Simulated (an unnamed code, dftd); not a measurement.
System: C4H8, charge 0, singlet. C4H8 (2-methylprop-1-ene, SMILES CC(=C)C).
B3LYP-D3(BJ)/def2-TZVP minimum from the unnamed code:
```xyz
12

C      0.0065     0.0014     1.4542
C      0.0006     0.0001     0.1241
H      0.0048     0.9250     2.0197
H      0.0131    -0.9212     2.0214
C     -0.0087     1.2699    -0.6778
H     -0.0098     2.1526    -0.0389
H      0.8653     1.3203    -1.3345
H     -0.8890     1.3125    -1.3267
C      0.0027    -1.2712    -0.6754
H      0.0095    -2.1526    -0.0350
H     -0.8771    -1.3229    -1.3243
H      0.8771    -1.3150    -1.3320
```

Property: enthalpy of formation at 298 K (by atomisation, with harmonic B3LYP-D3(BJ) thermal terms and the atoms' measured values of the G2/97 table; no spin-orbit terms), in kcal/mol. Open shells are spin-unrestricted; no spin-orbit coupling. Correlated methods leave the cores frozen. Rows without X2C or -DK are non-relativistic. CBS(X,Y): correlation extrapolated as X^-3, Hartree-Fock from the larger set. A bracket is a step between two methods taken in the basis named. Functionals run without relativity, which enters their misses. '+ core + X2C': CCSD(T) terms for core correlation (cc-pwCVTZ) and scalar relativity (cc-pVTZ-DK). Where a partner has so few electrons that a lower coupled-cluster level is exact, that level stands in.

Measured: -4.2 kcal/mol, -17.6 kJ/mol (Active Thermochemical Tables 1.112 (ions: stationary electron), as tabulated in the package chemicals); atomic spin-orbit terms, which the calculations lack, would raise the computed values.

```
level                                                                            program  enthalpy of formation at 298 K (kcal/mol)  error against that value
------------------------------------------------------------------------  --------------  -----------------------------------------  ------------------------
r2SCAN-D3(BJ)/def2-TZVPD                                                 unnamed + dftd3                                       -4.1                       0.1
r2SCAN-D4/def2-TZVPD                                                     unnamed + dftd4                                       -3.9                       0.3
B3LYP-D4/def2-TZVPD                                                      unnamed + dftd4                                       -4.1                       0.1
r2SCANh-D4/def2-TZVPD                                                    unnamed + dftd4                                        0.5                       4.7
MP2/cc-pVQZ                                                                      unnamed                                       -2.4                       1.8
CCSD(T)/cc-pVDZ                                                                  unnamed                                       73.7                      77.9
CCSD(T)/cc-pVTZ                                                                  unnamed                                       22.2                      26.4
CCSDT(Q)/cc-pVDZ                                                                 unnamed                                       73.2                      77.4
CCSD(T)/CBS(cc-pVTZ,cc-pVQZ) + [CCSDT(Q) - CCSD(T)]/cc-pVDZ + core + X2C         unnamed                                       -5.4                      -1.2
```
